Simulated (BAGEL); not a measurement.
# CASPT2(4,10)/cc-pVTZ (density fitting with qzvpp-jkfit) run of Li2H2 ((LiH)2 ring)

What is the vertical ionisation energy of Li2H2 ((LiH)2 ring) at CASPT2(4,10)/cc-pVTZ (density fitting with qzvpp-jkfit)? 

Program for the calculation: BAGEL 1.2.2.

4 further runs of the same task are left out: 2 that didn't finish, 2 set aside as unsound or not needed. Runs told in other sessions of the task aren't counted.

## Step 1: The molecule

The species is Li2H2 (4 atoms), meant as a singlet with charge 0. Geometry: a GFN2-xTB relaxation, a rough one for these elements and not checked as a minimum.

Bond lengths: Li1–H2 1.684 Å, H2–Li3 1.685 Å, Li1–H4 1.686 Å, Li3–H4 1.684 Å. Angles: Li1–H2–Li3 81.5°, Li1–H4–Li3 81.5°, H2–Li1–H4 98.5°, H2–Li3–H4 98.5°.

## Step 2: The energy at CASPT2(4,10)/cc-pVTZ (density fitting with qzvpp-jkfit)

The input, job.json:

```json
{ "bagel" : [

{
  "title" : "molecule",
  "basis" : "cc-pvtz.json",
  "df_basis" : "qzvpp-jkfit",
  "angstrom" : true,
  "geometry" : [
    { "atom" : "Li", "xyz" : [       0.748450,       0.467780,      -0.657020 ] },
    { "atom" : "H", "xyz" : [      -0.711410,       1.057560,      -0.059410 ] },
    { "atom" : "Li", "xyz" : [      -0.748660,      -0.467860,       0.656490 ] },
    { "atom" : "H", "xyz" : [       0.711620,      -1.057470,       0.059940 ] }
  ]
},

{
  "title" : "hf",
  "charge" : 0
},

{
  "title" : "casscf",
  "nstate" : 1,
  "nact" : 10,
  "nclosed" : 2,
  "charge" : 0,
  "maxiter" : 200,
  "natocc" : true
},

{
  "title" : "print",
  "file" : "orbitals.molden",
  "orbitals" : true
},

{
  "title" : "smith",
  "method" : "caspt2",
  "ms" : true,
  "xms" : true,
  "sssr" : true,
  "shift" : 0.0,
  "frozen" : false
}

]}
```

The basis set cc-pVTZ is read from a file made from the Basis Set Exchange's data (not shown).

On the command line:

```bash
$ BAGEL_NUM_THREADS=1 BAGEL job.json > job.out
```

What it wrote:

```text
* using 1 threads per process

  ===============================================================
  ===============================================================

  *** Geometry ***

  { "atom" : "Li", "xyz" : [      1.414366,      0.883976,     -1.241588 ] },
  { "atom" : "H", "xyz" : [     -1.344370,      1.998499,     -0.112269 ] },
  { "atom" : "Li", "xyz" : [     -1.414762,     -0.884127,      1.240586 ] },
  { "atom" : "H", "xyz" : [      1.344767,     -1.998329,      0.113270 ] },

  Number of auxiliary basis functions:      138

  Since a DF basis is specified, we compute 2- and 3-index integrals:
    o Being stored without compression. Storage requirement is 0.009 GB

  Number of basis functions:       88
  Number of electrons      :        8

    * METHOD: MOLECULE                             0.03

  *** RHF ***

  === Nuclear Repulsion ===
     6.1407031289

      * DIIS with orbital gradients will be used.

  === RHF iteration (cc-pvtz.json) ===
      0        -16.02833877          0.00618368           0.00
      1        -16.04506562          0.00175892           0.00
      2        -16.04645487          0.00018754           0.00
      3        -16.04647222          0.00002848           0.00
      4        -16.04647274          0.00000350           0.00
      5        -16.04647275          0.00000030           0.00
      6        -16.04647275          0.00000005           0.00
      7        -16.04647275          0.00000001           0.00
    * SCF iteration converged.

    * Permanent dipole moment:
           (    0.000457,     0.000163,     0.001226) a.u.

    * METHOD: HF                                   0.06

  ---------------------------
      CASSCF calculation
  ---------------------------

    * nstate   :      1
    * nclosed  :      2
    * nact     :     10
    * nvirt    :     76
  === CASSCF iteration (cc-pvtz.json) ===

    * Using the second-order algorithm

      0  0       -16.04689190     1.06e-04      0.02

      1  0       -16.05222824     1.47e-03      0.07

      2  0       -16.07024890     9.23e-04      0.07

      3  0       -16.07561361     4.34e-04      0.08

      4  0       -16.08645167     6.37e-04      0.07

      5  0       -16.09046500     2.02e-04      0.08

      6  0       -16.09073929     4.79e-05      0.09

      7  0       -16.09755260     6.99e-04      0.07

      8  0       -16.10282331     2.67e-04      0.08

      9  0       -16.10462006     1.16e-04      0.07

     10  0       -16.10598801     2.53e-04      0.08

     11  0       -16.11208672     4.67e-04      0.08

     12  0       -16.11308209     9.91e-05      0.08

     13  0       -16.11309372     3.22e-05      0.09

     14  0       -16.11309400     1.12e-05      0.10

     15  0       -16.11309402     4.13e-06      0.10

     16  0       -16.11309402     1.57e-06      0.10

     17  0       -16.11309402     6.03e-07      0.10

     18  0       -16.11309402     2.33e-07      0.10

     19  0       -16.11309402     9.03e-08      0.09

     20  0       -16.11309402     3.51e-08      0.09

     21  0       -16.11309402     1.37e-08      0.08

     22  0       -16.11309402     5.36e-09      0.07

    * Second-order optimization converged. *

     guess   0:   closed 11........           open ..........

  === FCI iteration ===

      0  0       -16.04640813     6.63e-03      0.00
      1  0       -16.11134610     1.44e-03      0.00
      2  0       -16.11306911     1.70e-04      0.00
      3  0       -16.11309251     3.95e-05      0.00
      4  0       -16.11309396     7.87e-06      0.00
      5  0       -16.11309402     1.90e-06      0.00
      6  0       -16.11309402     4.34e-07      0.00
      7  0       -16.11309402     8.74e-08      0.00
      8  0       -16.11309402     1.74e-08      0.00
      9  0       -16.11309402     3.43e-09      0.00
     10  0       -16.11309402     8.69e-10      0.00
     11  0       -16.11309402     1.55e-10      0.00
     12  0 *     -16.11309402     3.20e-11      0.00

     * ci vector, state   0, <S^2> = 0.0000
       22........     0.9753706824
       2.2.......    -0.0560868485
       2..2......    -0.0507181241

    * METHOD: CASSCF                               1.89

    * METHOD: PRINT                                0.01

  === SMITH program ===

    * Approximate memory requirement for SMITH calulation per MPI process:
      o Storage requirement for T-amplitude, lambda, and residual is 0.01 GB
      o Storage requirement for MO integrals is 0.01 GB
    * Calculating and saving rdm4f

    * Zeroth order energy : state  0       -1.2712954775

    * CASPT2 iteration is performed using redundant basis

      ---- iteration ----

        0    -0.03309207     0.00193511      1.05
        1    -0.03331353     0.00039923      1.07
        2    -0.03332817     0.00007324      1.07
        3    -0.03332876     0.00001679      1.06
        4    -0.03332879     0.00000332      1.08
        5    -0.03332879     0.00000074      1.08

      -------------------

    * CASPT2 energy : state  0      -16.1464228144
        reference weight              0.9949657487

    * METHOD: SMITH                               10.59

  ===============================================================
```

Run time: 13 s. Hardware: 1 thread of Arm Neoverse V2, shared host; peak memory 0.33 GiB.

## Step 3: The doublet cation, same level

The input, input.json:

```json
{ "bagel" : [

{
  "title" : "molecule",
  "basis" : "cc-pvtz.json",
  "df_basis" : "qzvpp-jkfit",
  "angstrom" : true,
  "geometry" : [
    { "atom" : "Li", "xyz" : [       0.748450,       0.467780,      -0.657020 ] },
    { "atom" : "H", "xyz" : [      -0.711410,       1.057560,      -0.059410 ] },
    { "atom" : "Li", "xyz" : [      -0.748660,      -0.467860,       0.656490 ] },
    { "atom" : "H", "xyz" : [       0.711620,      -1.057470,       0.059940 ] }
  ]
},

{ "title" : "hf", "charge" : 2 },

{ "title" : "casscf", "nstate" : 1, "nact" : 10, "nclosed" : 2, "charge" : 1, "nspin" : 1, "maxiter" : 200, "natocc" : true },

{ "title" : "print", "file" : "orbitals.molden", "orbitals" : true },

{ "title" : "smith", "method" : "caspt2", "ms" : true, "xms" : true, "sssr" : true, "shift" : 0.0, "frozen" : false }

]}
```

The basis set cc-pVTZ is read from a file made from the Basis Set Exchange's data (not shown).

On the command line:

```bash
$ BAGEL_NUM_THREADS=1 BAGEL input.json > input.out
```

What it wrote:

```text
* using 1 threads per process

  ===============================================================
  ===============================================================

  *** Geometry ***

  { "atom" : "Li", "xyz" : [      1.414366,      0.883976,     -1.241588 ] },
  { "atom" : "H", "xyz" : [     -1.344370,      1.998499,     -0.112269 ] },
  { "atom" : "Li", "xyz" : [     -1.414762,     -0.884127,      1.240586 ] },
  { "atom" : "H", "xyz" : [      1.344767,     -1.998329,      0.113270 ] },

  Number of auxiliary basis functions:      138

  Since a DF basis is specified, we compute 2- and 3-index integrals:
    o Being stored without compression. Storage requirement is 0.009 GB

  Number of basis functions:       88
  Number of electrons      :        8

    * METHOD: MOLECULE                             0.03

  *** RHF ***

  === Nuclear Repulsion ===
     6.1407031289

      * DIIS with orbital gradients will be used.

  === RHF iteration (cc-pvtz.json) ===
      0        -15.02869808          0.01253891           0.00
      1        -15.08004667          0.00304557           0.00
      2        -15.08399128          0.00026377           0.00
      3        -15.08404101          0.00002040           0.00
      4        -15.08404120          0.00000151           0.00
      5        -15.08404120          0.00000015           0.00
      6        -15.08404120          0.00000004           0.00
      7        -15.08404120          0.00000001           0.00
      8        -15.08404120          0.00000000           0.00
    * SCF iteration converged.

    * Permanent dipole moment:
           (    0.000022,     0.000271,     0.000199) a.u.

    * METHOD: HF                                   0.06

  ---------------------------
      CASSCF calculation
  ---------------------------

    * nstate   :      1
    * nclosed  :      2
    * nact     :     10
    * nvirt    :     76
  === CASSCF iteration (cc-pvtz.json) ===

    * Using the second-order algorithm

      0  0       -15.76184105     5.46e-03      0.02

      1  0       -15.78480942     8.08e-04      0.06

      2  0       -15.79360997     5.04e-04      0.07

      3  0       -15.79732933     3.61e-04      0.06

      4  0       -15.79778712     1.70e-04      0.07

      5  0       -15.80125295     3.10e-04      0.06

      6  0       -15.80232658     7.47e-05      0.06

      7  0       -15.80494802     2.49e-04      0.06

      8  0       -15.80582501     7.44e-05      0.08

      9  0       -15.80584563     2.03e-05      0.08

     10  0       -15.80584598     5.69e-06      0.09

     11  0       -15.80584599     1.77e-06      0.08

     12  0       -15.80584600     5.86e-07      0.09

     13  0       -15.80584600     2.00e-07      0.09

     14  0       -15.80584600     6.93e-08      0.08

     15  0       -15.80584600     2.41e-08      0.08

     16  0       -15.80584600     8.36e-09      0.08

    * Second-order optimization converged. *

     guess   0:   closed 1.........           open .1........

  === FCI iteration ===

      0  0       -15.74768467     1.19e-02      0.00
      1  0       -15.80250954     3.38e-03      0.00
      2  0       -15.80569354     7.23e-04      0.00
      3  0       -15.80583925     1.30e-04      0.00
      4  0       -15.80584555     3.66e-05      0.00
      5  0       -15.80584596     9.32e-06      0.00
      6  0       -15.80584599     1.34e-06      0.00
      7  0       -15.80584600     2.46e-07      0.00
      8  0       -15.80584600     7.64e-08      0.00
      9  0       -15.80584600     5.25e-08      0.00
     10  0       -15.80584600     3.07e-08      0.00
     11  0       -15.80584600     6.68e-09      0.00
     12  0       -15.80584600     1.39e-09      0.00
     13  0       -15.80584600     4.15e-10      0.00
     14  0 *     -15.80584600     8.63e-11      0.00

     * ci vector, state   0, <S^2> = 0.7500
       2a........     0.9713894054
       aba.......    -0.1358234709
       .2.a......     0.0800076480
       aab.......    -0.0691112248
       .a2.......     0.0677666002
       baa.......    -0.0667122462

    * METHOD: CASSCF                               1.24

    * METHOD: PRINT                                0.01

  === SMITH program ===

    * Approximate memory requirement for SMITH calulation per MPI process:
      o Storage requirement for T-amplitude, lambda, and residual is 0.01 GB
      o Storage requirement for MO integrals is 0.01 GB
    * Calculating and saving rdm4f

    * Zeroth order energy : state  0       -1.6452482437

    * CASPT2 iteration is performed using redundant basis

      ---- iteration ----

        0    -0.02981274     0.00118407      0.45
        1    -0.02990714     0.00018760      0.45
        2    -0.02991069     0.00002817      0.45
        3    -0.02991081     0.00000561      0.45
        4    -0.02991082     0.00000095      0.46

      -------------------

    * CASPT2 energy : state  0      -15.8357568122
        reference weight              0.9960696030

    * METHOD: SMITH                                6.49

  ===============================================================
```

It took 8.1 s on 1 thread of Arm Neoverse V2, shared host; peak memory 0.19 GiB.

## Step 4: Outcome

Level: CASPT2(4,10)/cc-pVTZ (density fitting with qzvpp-jkfit).

| quantity | value |
| --- | --- |
| singlet Li2H2: total energy | -16.14642 Eh |
| doublet cation: total energy | -15.83576 Eh |
| vertical ionisation energy (to the doublet cation) | 8.454 eV |

**Reading.** Removing an electron at fixed nuclei costs 8.45 eV (195 kcal/mol).
